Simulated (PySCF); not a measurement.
A species of formula C3H3N3 has this rotational fingerprint, computed with PBE0-D3(BJ)/def2-SVP geometry optimisation, gas phase in PySCF:

```
Rotational constants : A = 6631, B = 6218, C = 3209 MHz
Dipole components    : |μa| = 1.83 D, |μb| = 1.83 D, |μc| = 0.00 D
Inertial defect      : 0.00 u·Å²
κ                    : 0.76
```

Task: Which candidate fits, each taken in the one conformer that was computed?
A. `c1cnncn1`
B. `c1ncncn1`

Result: A. It is c1cnncn1, an asymmetric top, point group Cs. The candidates at the same level (rigid rotor, commonest isotopes):

| SMILES | A (MHz) | B (MHz) | C (MHz) | μa (D) | μb (D) | μc (D) | Δ (u·Å²) | point group | rotor |
| --- | --- | --- | --- | --- | --- | --- | --- | --- | --- |
| c1cnncn1 | 6631 | 6218 | 3209 | 1.83 | 1.83 | 0.00 | 0.00 | Cs | asymmetric top |
| c1ncncn1 | 6500 | 6500 | 3250 | 0.00 | 0.00 | 0.00 | 0.00 | D3h | oblate symmetric top |

`c1ncncn1` has B 5 % too high. In the right answer the mirror of this Cs structure is the ab plane, so μc vanishes by symmetry. No structure here is proved a minimum.

Cost: of two timed runs behind this (PBE0-D3(BJ)/def2-SVP geometry optimisation; inputs of 9 atoms), the shorter needed 6.4 s of wall time and the longer 47 s, on one thread of Arm Neoverse N1 or Arm Neoverse V2. The hosts were shared with other jobs, which can slow a run.
